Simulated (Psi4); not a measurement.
# BH2O (SMILES B[O]): UMP2/6-311+G(d,p) (density fitting with def2-universal-jkfit, density fitting for correlation, sweep point 3)

Aim: the vertical ionisation energy of BH2O at UMP2/6-311+G** (density fitting with def2-universal-jkfit, density fitting for correlation, sweep point 3), from 2 runs. Input form: a Python script.

The results are computed with Psi4 1.11.

2 further runs of the same task are left out: 2 set aside as unsound or not needed.

### Step 1. The structure to begin with

BH2O has 4 atoms, charge 0, and is taken as a doublet. SMILES: `B[O]`. The coordinates come from a PBE0-D4/def2-TZVP relaxation.

Bond lengths: B1–O2 1.281 Å, B1–H3 1.211 Å, B1–H4 1.211 Å. Angles: O2–B1–H3 119.9°, O2–B1–H4 119.9°, H3–B1–H4 120.2°.

### Step 2. A single-point energy at UMP2/6-311+G(d,p) (density fitting with def2-universal-jkfit, density fitting for correlation, sweep point 3)

File calc.py:

```python
import psi4

psi4.set_memory(1600000000)
psi4.set_num_threads(1)
psi4.core.set_output_file('bh2o.out', False)

molecule = psi4.geometry("""
0 2
B     -0.001100    -0.010300    -0.015100
O      1.025300    -0.340800     0.676900
H     -1.052600    -0.587700     0.151600
H      0.083900     0.878500    -0.833600
symmetry c1
""")

options = {'basis': '6-311+G**', 'reference': 'uhf', 'puream': True, 'scf_type': 'df', 'num_frozen_docc': 2, 'df_basis_scf': 'def2-universal-jkfit', 'maxiter': 100}
psi4.set_options(options)

energy_value, wavefunction = psi4.energy('mp2', molecule=molecule, return_wfn=True)
print('E =', round(energy_value, 9))
```

The run is started by

```sh
$ python calc.py
```

bh2o.out:

```text
[...]
  Running in c1 symmetry.
[...]
  Nuclear repulsion =   25.066185915136671
[...]
  Multiplicity = 2
[...]
  Nalpha       = 8
  Nbeta        = 7
[...]
    Number of basis functions: 56
[...]
   @DF-UHF iter   1:  -100.55413332868194   -8.88024e-01   8.85188e-03 ADIIS/DIIS
[...]
   @DF-UHF iter  15:  -100.72919020016688   -4.51905e-12   6.23051e-09 DIIS
[...]
   @S^2 Observed:                7.682060582E-01
[...]
    Orbital Energies [Eh]
    ---------------------
    Alpha Occupied:
       1A    -20.653894     2A     -7.628675     3A     -1.433996
       4A     -0.738400     5A     -0.719086     6A     -0.616918
       7A     -0.604803     8A     -0.482890
    Alpha Virtual:
       9A      0.058265    10A      0.064773    11A      0.074704
      12A      0.077486    13A      0.159852    14A      0.234514
      15A      0.262979    16A      0.270981    17A      0.288419
      18A      0.311695    19A      0.316950    20A      0.359752
      21A      0.489468    22A      0.540429    23A      0.546953
      24A      0.693034    25A      0.726331    26A      0.884556
[...]
  @DF-UHF Final Energy:  -100.72919020016688
   => Energetics <=
    Nuclear Repulsion Energy =             25.0661859151366713
    One-Electron Energy =                -186.8256539756762891
    Two-Electron Energy =                  61.0302778603727418
    Total Energy =                       -100.7291902001668973
  UHF NO Occupations:
  HONO-2 :    6  A 1.9972249
  HONO-1 :    7  A 1.9962030
[...]
 Multipole Moments:
 ------------------------------------------------------------------------------------
     Multipole            Electronic (a.u.)      Nuclear  (a.u.)        Total (a.u.)
 ------------------------------------------------------------------------------------
 L = 1.  Multiply by 2.5417464519 to convert [e a0] to [Debye]
 Dipole X            :          1.0593218           -1.3939566           -0.3346348
 Dipole Y            :         -0.3413528            0.4490229            0.1076701
 Dipole Z            :          0.7144427           -0.9399742           -0.2255316
 Magnitude           :                                                    0.4176575
[...]
```

On the terminal:

```text
E = -100.979949077
```

Wall time 2.5 s (1 thread of Intel Xeon Platinum 8259CL at 2.50GHz (Skylake/Cascade Lake), shared host); peak memory 0.19 GiB.

### Step 3. The singlet cation, same level

File job.py:

```python
import psi4

psi4.set_memory(1600000000)
psi4.set_num_threads(1)
psi4.set_output_file('output.dat', False)

mol = psi4.geometry("""
1 1
B     -0.001100    -0.010300    -0.015100
O      1.025300    -0.340800     0.676900
H     -1.052600    -0.587700     0.151600
H      0.083900     0.878500    -0.833600
symmetry c1
""")

psi4.set_options({
    'basis': '6-311+G**',
    'puream': True,
    'scf_type': 'df',
    'num_frozen_docc': 2,
    'df_basis_scf': 'def2-universal-jkfit',
})

E, wfn = psi4.energy("mp2", return_wfn=True)
print('E =', round(E, 9))
```

The run is started by

```sh
$ python job.py
```

output.dat:

```text
[...]
  Running in c1 symmetry.
[...]
  Nuclear repulsion =   25.066185915136671
[...]
  Multiplicity = 1
[...]
  Nalpha       = 7
  Nbeta        = 7
[...]
    Number of basis functions: 56
[...]
   @DF-RHF iter   1:  -100.09552732507822   -4.29418e-01   7.55533e-03 DIIS/ADIIS
[...]
   @DF-RHF iter  11:  -100.25332846696944   -2.34479e-12   8.43581e-09 DIIS
[...]
    Orbital Energies [Eh]
    ---------------------
    Doubly Occupied:
       1A    -21.075525     2A     -7.970169     3A     -1.732494
       4A     -1.079869     5A     -0.960964     6A     -0.927739
       7A     -0.868924
[...]
  @DF-RHF Final Energy:  -100.25332846696944
   => Energetics <=
    Nuclear Repulsion Energy =             25.0661859151366713
    One-Electron Energy =                -181.4076631144999965
    Two-Electron Energy =                  56.0881487323938970
    Total Energy =                       -100.2533284669694353
[...]
 Multipole Moments:
 ------------------------------------------------------------------------------------
     Multipole            Electronic (a.u.)      Nuclear  (a.u.)        Total (a.u.)
 ------------------------------------------------------------------------------------
 L = 1.  Multiply by 2.5417464519 to convert [e a0] to [Debye]
 Dipole X            :          0.3746968           -1.3939566           -1.0192598
 Dipole Y            :         -0.1206826            0.4490229            0.3283403
 Dipole Z            :          0.2526545           -0.9399742           -0.6873197
 Magnitude           :                                                    1.2724411
[...]
```

The script printed:

```text
E = -100.529603837
```

Wall time 2.4 s (1 thread of Intel Xeon Platinum 8259CL at 2.50GHz (Skylake/Cascade Lake), shared host); peak memory 0.19 GiB.

### Step 4. Results

At UMP2/6-311+G** (density fitting with def2-universal-jkfit, density fitting for correlation, sweep point 3), 2 core orbitals frozen:

```
                                                                quantity          value
                                              doublet BH2O: total energy  -100.97995 Eh
doublet BH2O: HOMO energy (Hartree–Fock orbitals) (highest over α and β)      -13.14 eV
 doublet BH2O: LUMO energy (Hartree–Fock orbitals) (lowest over α and β)        1.37 eV
               doublet BH2O: correlation energy (2 core orbitals frozen)     -250.8 mEh
                         doublet BH2O: ⟨S²⟩ of the reference determinant          0.768
                                            singlet cation: total energy  -100.52960 Eh
                     singlet cation: HOMO energy (Hartree–Fock orbitals)      -23.64 eV
                     singlet cation: LUMO energy (Hartree–Fock orbitals)      -10.74 eV
                   singlet cation: HOMO–LUMO gap (Hartree–Fock orbitals)       12.90 eV
             singlet cation: correlation energy (2 core orbitals frozen)     -276.3 mEh
                      vertical ionisation energy (to the singlet cation)      12.255 eV
```

Removing an electron at fixed nuclei costs 12.25 eV (1182 kJ/mol). Only the singlet of the ionised species was computed; a triplet could lie lower.
